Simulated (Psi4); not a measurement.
# BH2OF (SMILES OBF): a first try and a second

Wanted: the charge distribution of BH2OF, LC-BOP/def2-SVP (density fitting, C-PCM acetonitrile).

The results are computed with Psi4 1.11.

## Step 1: The system as given

BH2OF: 5 atoms, total charge 0, spin state singlet. SMILES: `OBF`. The shape is that of a PBE0-D4/def2-TZVP optimisation. This is one conformer, not always the lowest.

Bond lengths: O1–B2 1.344 Å, B2–F3 1.332 Å, O1–H4 0.963 Å, B2–H5 1.192 Å. Angles: O1–B2–F3 120.3°, O1–B2–H5 120.1°, F3–B2–H5 119.6°, B2–O1–H4 113.4°.

## Step 2: The input as first written

The input, bfh2o.xyz:

```xyz
5
BFH2O
O     -0.965400     0.157400     0.156900
B      0.365000    -0.030200     0.201100
F      1.039200    -0.323700    -0.909500
H     -1.337200     0.057400    -0.725800
H      0.948300     0.065400     1.236000
```

The input, bfh2o.py:

```python
import psi4

psi4.set_memory(1600000000)
psi4.set_num_threads(1)
psi4.set_output_file('run.log', False)

with open('bfh2o.xyz') as f:
    atoms = ''.join(f.readlines()[2:])
molecule = psi4.geometry('1 1\n' + atoms + 'symmetry c1\nno_reorient\nno_com')

psi4.set_options({
    'basis': 'def2-SVP',
    'scf_type': 'mem_df',
    'pcm': True,
})
psi4.pcm_helper("""
  Units = Angstrom
  Medium {
    SolverType = CPCM
    Solvent = Acetonitrile
  }
  Cavity {
    Type = GePol
    RadiiSet = UFF
    Scaling = False
    Area = 0.3
    Mode = Implicit
  }
""")

energy_value, wavefunction = psi4.energy('lc-bop', return_wfn=True)
psi4.oeprop(wavefunction, 'WIBERG_LOWDIN_INDICES', 'MBIS_CHARGES', 'LOWDIN_CHARGES', 'DIPOLE', 'MULTIPOLE(3)', title='LC-BOP')
print('E =', round(energy_value, 9))
for k, v in sorted(psi4.core.scalar_variables().items()):
    print(f'{k:45s} {v:18.10f}')
```

Started as:

```bash
$ python bfh2o.py
```

run.log:

```text
-----------------------------------------------------------------------
                               Psi4 1.11 release

    h
    h
    h

    -----------------------------------------------------------------------

    Memory:     1.5 GiB
    Threads:    1
                ecpint, einsums, f̶o̶r̶t̶e̶, gauxc, gcp, g̶d̶m̶a̶, geometric, g̶p̶u̶_̶d̶f̶c̶c̶,
                i̶n̶t̶e̶g̶r̶a̶t̶o̶r̶x̶x̶, i̶p̶i̶, libefp, m̶d̶i̶, m̶p̶2̶d̶, m̶r̶c̶c̶, ooo,
                o̶p̶e̶n̶f̶e̶r̶m̶i̶o̶n̶p̶s̶i̶4̶, pcmsolver, p̶s̶i̶4̶f̶o̶c̶k̶c̶i̶, p̶s̶i̶x̶a̶s̶,
                p̶y̶e̶i̶n̶s̶u̶m̶s̶, r̶e̶s̶p̶, s̶i̶m̶i̶n̶t̶, s̶n̶s̶m̶p̶2̶,
                v̶2̶r̶d̶m̶_̶c̶a̶s̶s̶c̶f̶
```

Standard output:

```text
Traceback (most recent call last):
  File "bfh2o.py", line 9, in <module>
    molecule = psi4.geometry('1 1\n' + atoms + 'symmetry c1\nno_reorient\nno_com')
qcelemental.exceptions.ValidationError: Inconsistent or unspecified chg/mult: sys chg: None, frag chg: [1.0], sys mult: None, frag mult: [1]
```

Run time: 0.95 s. Hardware: 1 thread of Intel Xeon Platinum 8488C (Sapphire Rapids), shared host; peak memory 0.13 GiB.

## Step 3: Diagnosis

The input was rejected.

The telling line is `qcelemental.exceptions.ValidationError: Inconsistent or unspecified chg/mult: sys chg: None, frag chg: [1.0], sys mult: None, frag mult: [1]`. Cause: charge and multiplicity as typed don't fit the electron count or the species meant. To mend it: charge 0 in place of 1. That is the species meant; for the charge typed, the multiplicity would have to change.

## Step 4: Second attempt

bfh2o.xyz is that of step 2.

The input, calc.py:

```python
import psi4

psi4.set_memory('1600 MB')
psi4.set_num_threads(1)
psi4.core.set_output_file('psi4.out', False)

with open('bfh2o.xyz') as f:
    atoms = ''.join(f.readlines()[2:])
molecule = psi4.geometry('0 1\n' + atoms + 'symmetry c1\nno_reorient\nno_com')

psi4.set_options({
    'basis': 'def2-SVP',
    'scf_type': 'mem_df',
    'pcm': True,
})
psi4.pcm_helper("""
  Units = Angstrom
  Medium {
    SolverType = CPCM
    Solvent = Acetonitrile
  }
  Cavity {
    Type = GePol
    RadiiSet = UFF
    Scaling = False
    Area = 0.3
    Mode = Implicit
  }
""")

result, w = psi4.energy("LC-BOP", return_wfn=True)
psi4.oeprop(w, "WIBERG_LOWDIN_INDICES", "MBIS_CHARGES", "LOWDIN_CHARGES", "DIPOLE", "MULTIPOLE(3)", title="LC-BOP")
print('E =', round(result, 9))
for k, v in sorted(psi4.core.scalar_variables().items()):
    print(f'{k:45s} {v:18.10f}')
```

Started as:

```bash
$ python calc.py
```

psi4.out:

```text
[...]
  Running in c1 symmetry.
[...]
  Nuclear repulsion =   64.275791383112306
[...]
  Multiplicity = 1
[...]
  Nalpha       = 12
  Nbeta        = 12
[...]
    Number of basis functions: 52
[...]
   @DF-RKS iter   1:  -200.56913246106095   -6.93788e-01   1.06058e-02 DIIS/ADIIS
[...]
   @DF-RKS iter   8:  -200.67680961451873   -1.07522e-08   4.11412e-07 DIIS
[...]
    Orbital Energies [Eh]
    ---------------------
    Doubly Occupied:
       1A    -24.519695     2A    -19.029056     3A     -6.839127
       4A     -1.335303     5A     -1.176929     6A     -0.723755
       7A     -0.679832     8A     -0.627181     9A     -0.604275
      10A     -0.516241    11A     -0.498172    12A     -0.493585
[...]
  @DF-RKS Final Energy:  -200.67680961451873
   => Energetics <=
    Nuclear Repulsion Energy =             64.2757913831123062
    One-Electron Energy =                -404.5993756872649101
    Two-Electron Energy =                 157.5146731535157016
    DFT Exchange-Correlation Energy =     -17.8609879356946450
    Empirical Dispersion Energy =           0.0000000000000000
    VV10 Nonlocal Energy =                  0.0000000000000000
    PCM Polarization Energy =              -0.0069105281871511
    Total Energy =                       -200.6768096145187315
[...]
 Multipole Moments:
 ------------------------------------------------------------------------------------
     Multipole            Electronic (a.u.)      Nuclear  (a.u.)        Total (a.u.)
 ------------------------------------------------------------------------------------
 L = 1.  Multiply by 2.5417464519 to convert [e a0] to [Debye]
 Dipole X            :         -6.1975726            5.7933334           -0.4042392
 Dipole Y            :          3.1668726           -3.1790863           -0.0122136
 Dipole Z            :          9.8234501          -10.2321111           -0.4086610
 Magnitude           :                                                    0.5749455
[...]
```

Standard output:

```text
E = -200.676809615
CURRENT ENERGY                                   -200.6768096145
CURRENT REFERENCE ENERGY                         -200.6768096145
DD SOLVATION ENERGY                                 0.0000000000
DFT FUNCTIONAL TOTAL ENERGY                      -200.6698990863
DFT TOTAL ENERGY                                 -200.6698990863
DFT VV10 ENERGY                                     0.0000000000
DFT XC ENERGY                                     -17.8609879357
GRID ELECTRONS ALPHA                               12.0000043976
GRID ELECTRONS BETA                                12.0000043976
GRID ELECTRONS TOTAL                               24.0000087953
NUCLEAR REPULSION ENERGY                           64.2757913831
ONE-ELECTRON ENERGY                              -404.5993756873
PCM POLARIZATION ENERGY                            -0.0069105282
PE ENERGY                                           0.0000000000
SCF ITERATION ENERGY                             -200.6768096145
SCF ITERATIONS                                      8.0000000000
SCF TOTAL ENERGY                                 -200.6768096145
TWO-ELECTRON ENERGY                               157.5146731535
XC GRID RADIAL POINTS                              75.0000000000
XC GRID SPHERICAL POINTS                          302.0000000000
XC GRID TOTAL POINTS                           109209.0000000000
```

Run time: 6.3 s. Hardware: 1 thread of Intel Xeon Platinum 8488C (Sapphire Rapids), shared host; peak memory 0.38 GiB.

Atomic charges (e):

```
atom  Löwdin    MBIS
  O1  +0.022  -0.845
  B2  -0.112  +1.025
  F3  +0.020  -0.425
  H4  +0.127  +0.506
  H5  -0.057  -0.262
```

## Step 5: Summary of results

Level: LC-BOP/def2-SVP (density fitting, C-PCM acetonitrile).

| quantity | value |
| --- | --- |
| total energy | -200.67681 Eh |
| dipole moment | 1.46 D |
| HOMO energy | -13.43 eV |
| LUMO energy | 3.52 eV |
| HOMO–LUMO gap | 16.95 eV |
| solvent term in the energy | -18.1 kJ/mol |
